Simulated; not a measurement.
The input, for the program:

```yaml
crystal:
  periodic: [false, false, false]
  atoms:
    - {symbol: Li, position_ang: [0.000000, -0.081572, 2.396012]}
    - {symbol: Be, position_ang: [0.000000, -0.126994, -1.820599]}
    - {symbol: H, position_ang: [0.000000, 1.697211, -0.221397]}
basis:
  gaussian: {orbitals: cc-pVTZ}
magnetization: {spin_polarized: true, initial_magnetization: 2}
hamiltonian: {xc: {name: PBE}}
output: {orbitals: {seedname: orbitals}}
```

```sh
$ dft run in.yaml --threads 1 --pin off --events-out ev --progress --plain --max-ram 2393MiB
```

Output:

```
350 factors; their error is unknown
mean field evaluation 1: about -613.5325 eV, gradient 1.0e1 eV
mean field evaluation 2: about -602.2747 eV, gradient 2.3e1 eV
mean field evaluation 4: about -614.1085 eV, gradient 6.5e0 eV
mean field evaluation 8: about -615.3385 eV, gradient 8.6e-2 eV
mean field evaluation 16: about -615.3244 eV, gradient 1.4e-4 eV
mean field evaluation 32: about -614.9714 eV, gradient 8.6e-1 eV
mean field evaluation 64: about -614.4794 eV, gradient 5.8e0 eV
mean field -615.32441313 eV, -22.6127551008 hartree, gradient 5.8e-5 eV, S^2 2.038258; 6 other end points of the search recorded, 0 dependent functions left out
reference -615.32446279 eV, -22.6127569256 hartree; 5, 3 occupied and 69, 71 virtual orbitals, 350 factors
Total energy: -615.32446279 eV, -22.6127569256 hartree
```

Ran on 1 thread of Arm Neoverse V2, shared host: 4.1 s wall, 0.22 GiB peak host memory.
